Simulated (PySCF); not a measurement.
Basis-set dependence of excited states

Compound: C₄H₅NO.
Geometry (PBE0-D3(BJ)/def2-SVP, Å), atoms numbered from 1 in this order:
```
atom  x, y, z in Å
C1    -0.9367   -1.0441   -0.1059
C2     0.0715    0.0537   -0.3174
C3    -0.4439    1.4093   -0.1673
N4    -0.8762    2.4744   -0.0337
C5     1.5118   -0.1547   -0.0883
O6     0.9793   -0.1109   -1.3882
H7    -0.4553   -2.0174   -0.2706
H8    -1.3434   -1.0099    0.9150
H9    -1.7694   -0.9390   -0.8160
H10    2.1440    0.6927    0.2027
H11    1.8387   -1.1407    0.2656
```

TDDFT with PBE0 (PySCF), vertical singlets, core orbitals frozen in the response, spherical d and f functions. Geometry: PBE0-D3(BJ)/def2-SVP; no solvent, vibrations or thermal averaging.

```
      basis  functions  diffuse  S1 (eV)  S2 (eV)  S3 (eV)  S4 (eV)  S5 (eV)  LUMO (eV)  α (au)
     6-31G*         94       no     7.18     7.30     7.72     7.86     8.10       0.34    44.8
   def2-SVP        109       no     7.17     7.32     7.73     7.88     8.10       0.19    45.4
    6-31+G*        118      yes     7.11     7.22     7.58     7.76     7.89      -0.08    50.8
  def2-SVPD        163      yes     7.15     7.26     7.66     7.80     8.01      -0.08    53.4
aug-cc-pVDZ        183      yes     7.10     7.21     7.56     7.60     7.74      -0.22    54.6
  def2-TZVP        216       no     7.14     7.24     7.64     7.77     8.00       0.00    51.8
 def2-TZVPD        270      yes     7.11     7.21     7.59     7.74     7.84      -0.08    54.6
```

Task: Compare the sets with the largest diffuse one.

Result: States are compared by their number. Against the largest diffuse basis here (def2-TZVPD, itself not a converged limit), sets without diffuse functions differ by up to 0.07 eV in S1 and 0.26 eV in S5; the smaller diffuse sets differ by up to 0.04 and 0.17 eV. State by state, the largest deviation of a set without diffuse functions is S1 0.07, S2 0.10, S3 0.15, S4 0.15, S5 0.26 eV. The same number needn't mean the same state in each row. Against def2-TZVPD the polarisability deviates by -18% in 6-31G*, -17% in def2-SVP, -7% in 6-31+G*, -2% in def2-SVPD, 0% in aug-cc-pVDZ, -5% in def2-TZVP. A single + in a Pople set puts diffuse functions on heavy atoms only.

Wall-clock times with 11 atoms in the input: TDDFT PBE0/6-31G*, 7.6 s; TDDFT PBE0/def2-SVP, 9.5 s; TDDFT PBE0/6-31+G*, 12 s; TDDFT PBE0/def2-TZVP, 26 s; TDDFT PBE0/aug-cc-pVDZ, 29 s; TDDFT PBE0/def2-TZVPD, 41 s; TDDFT PBE0/def2-SVPD, 2 min. They ran on one thread (processor not recorded). The times give a sense of scale, and aren't a controlled comparison.
